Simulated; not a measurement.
**CHClF2 (difluorochloromethane): CCSDT(Q)/B/MINI**

What is the energy difference between two shapes of CHClF2 (difluorochloromethane) at CCSDT(Q)/B/MINI? 

The results are computed with an electronic-structure code.

### 1 The molecule

CHClF2 has 5 atoms, charge 0, and is taken as a singlet. As SMILES, `FC(F)Cl`. The coordinates come from a PBE0-D4/def2-TZVP relaxation.

Bond lengths: F1–C2 1.334 Å, C2–F3 1.334 Å, C2–Cl4 1.763 Å, C2–H5 1.090 Å. Angles: F1–C2–F3 108.3°, F1–C2–Cl4 109.7°, F3–C2–Cl4 109.7°, F1–C2–H5 110.0°, F3–C2–H5 110.0°, Cl4–C2–H5 109.0°.

### 2 Energy and forces at CCSDT(Q)/B/MINI

in.yaml

```yaml
crystal:
  periodic: [false, false, false]
  atoms:
    - {symbol: F, position_ang: [0.038900, -0.568100, 1.222300]}
    - {symbol: C, position_ang: [0.109400, 0.023600, 0.028300]}
    - {symbol: F, position_ang: [0.844200, -0.745900, -0.776900]}
    - {symbol: Cl, position_ang: [-1.511000, 0.208900, -0.640800]}
    - {symbol: H, position_ang: [0.568600, 1.007800, 0.125800]}
basis:
  gaussian: {orbitals: MINI.json}
hamiltonian: {pseudopotentials: {relativity: none}}
correlation: {method: ccsdt_q_b, electrons: all}
accuracy: high
output: {forces: true}
```

The basis set MINI is read from a file made from the Basis Set Exchange's data (not shown).

Run with:

```sh
$ dft run in.yaml --threads 1 --pin off --max-ram 2610MiB --events-out events.jsonl --progress --plain --runs-dir runs
```

Log (excerpt; [...] marks lines left out):

```text
Warning: RAYON_NUM_THREADS=1 ignored (pool sized by the plan → 1); use --threads N
Functional definition: HF
  name "HF"
[...]
474 factors; integrals over basis functions are off by at most 2.8e-8 eV
[...]
mean field -18856.33718253 eV, -692.9576101737 hartree, gradient 9.1e-8 eV, S^2 0.000000; 0 other end points of the search recorded, 0 dependent functions left out
reference -18856.33718253 eV, -692.9576101737 hartree; 21, 21 occupied and 4, 4 virtual orbitals, 474 factors
second order -2.30587412 eV of doubles, -0.00000000 eV of singles
cycle   1  -2.68175123 eV  change   -3.8e-1 eV  update   6.9e-2
[...]
cycle  20  -3.01839369 eV  change    4.1e-9 eV  update   3.4e-9
perturbative correction -0.00035553 eV, -0.0000130653 hartree
[...]
Total energy: -18859.35593175 eV, -693.0685471611 hartree
Atom 0 at     0.038900    -0.568100     1.222300 Å, force    -0.389060    -3.473379     7.400628 eV/Å
Atom 1 at     0.109400     0.023600     0.028300 Å, force    -0.807052     1.340234    -0.438330 eV/Å
Atom 2 at     0.844200    -0.745900    -0.776900 Å, force     4.605021    -4.579423    -4.992295 eV/Å
Atom 3 at    -1.511000     0.208900    -0.640800 Å, force    -5.907097     0.919191    -2.461155 eV/Å
Atom 4 at     0.568600     1.007800     0.125800 Å, force     2.498187     5.793377     0.491153 eV/Å
Dipole moment:     0.152131     0.230337     0.040720 e Å
```

Run time: 2.3 min. Hardware: 1 thread of Arm Neoverse N1, shared host; peak memory 0.52 GiB.

### 3 The distorted shape at the same level

in.yaml

```yaml
crystal:
  periodic: [false, false, false]
  atoms:
    - {symbol: F, position_ang: [0.096062, -0.519664, 1.234829]}
    - {symbol: C, position_ang: [0.163075, 0.074948, -0.091391]}
    - {symbol: F, position_ang: [0.797622, -0.754449, -0.746696]}
    - {symbol: Cl, position_ang: [-1.394512, 0.040225, -0.749293]}
    - {symbol: H, position_ang: [0.684821, 1.078903, 0.218360]}
basis:
  gaussian: {orbitals: MINI.json}
hamiltonian: {pseudopotentials: {relativity: none}}
correlation: {method: ccsdt_q_b, electrons: all}
accuracy: high
output: {forces: true}
```

The basis set MINI is read from a file made from the Basis Set Exchange's data (not shown).

Run with:

```sh
$ dft run in.yaml --threads 1 --pin off --max-ram 2610MiB --events-out events.jsonl --progress --plain --runs-dir runs
```

Log (excerpt; [...] marks lines left out):

```text
Warning: RAYON_NUM_THREADS=1 ignored (pool sized by the plan → 1); use --threads N
Functional definition: HF
  name "HF"
[...]
476 factors; integrals over basis functions are off by at most 5.6e-8 eV
[...]
mean field -18855.03669412 eV, -692.9098181060 hartree, gradient 4.8e-8 eV, S^2 0.000000; 0 other end points of the search recorded, 0 dependent functions left out
reference -18855.03669412 eV, -692.9098181060 hartree; 21, 21 occupied and 4, 4 virtual orbitals, 476 factors
second order -2.32729067 eV of doubles, -0.00000000 eV of singles
cycle   1  -2.71672707 eV  change   -3.9e-1 eV  update   6.9e-2
[...]
cycle  21  -3.06242273 eV  change    3.1e-9 eV  update   3.1e-9
perturbative correction -0.00059995 eV, -0.0000220478 hartree
[...]
Total energy: -18858.09971680 eV, -693.0223821133 hartree
Atom 0 at     0.096062    -0.519664     1.234829 Å, force    -0.427235    -0.950763     3.231364 eV/Å
Atom 1 at     0.163075     0.074948    -0.091391 Å, force    -1.628177     7.479416    10.237057 eV/Å
Atom 2 at     0.797622    -0.754449    -0.746696 Å, force    10.559614   -10.678004    -9.571473 eV/Å
Atom 3 at    -1.394512     0.040225    -0.749293 Å, force    -9.443577     1.291759    -3.530389 eV/Å
Atom 4 at     0.684821     1.078903     0.218360 Å, force     0.939376     2.857591    -0.366559 eV/Å
Dipole moment:     0.170228     0.269546    -0.061283 e Å
```

It took 2.3 min on 1 thread of Arm Neoverse N1, shared host; peak memory 0.51 GiB.

### 4 Summary of results

At CCSDT(Q)/B/MINI:

| quantity | value |
| --- | --- |
| first shape: total energy | -693.06855 Eh |
| first shape: dipole moment (correlated density) | 1.34 D |
| first shape: correlation energy | -110.9 mEh |
| first shape: T1 diagnostic | 0.007 |
| first shape: largest force on an atom | 8.191 eV/Å |
| distorted shape: total energy | -693.02238 Eh |
| distorted shape: dipole moment (correlated density) | 1.56 D |
| distorted shape: correlation energy | -112.6 mEh |
| distorted shape: T1 diagnostic | 0.007 |
| distorted shape: largest force on an atom | 17.808 eV/Å |
| energy change with the atoms displaced | 1.256 eV |

**Reading.** With the atoms displaced the energy rises by 1.26 eV (29 kcal/mol). The first shape isn't relaxed at this level, so the change isn't measured from a minimum. The largest force (first shape) is 8.19 eV/Å: the shape isn't a stationary point for this species at this level. Mulliken charges (first shape) run from -0.23 on F1 to +0.24 on H5.
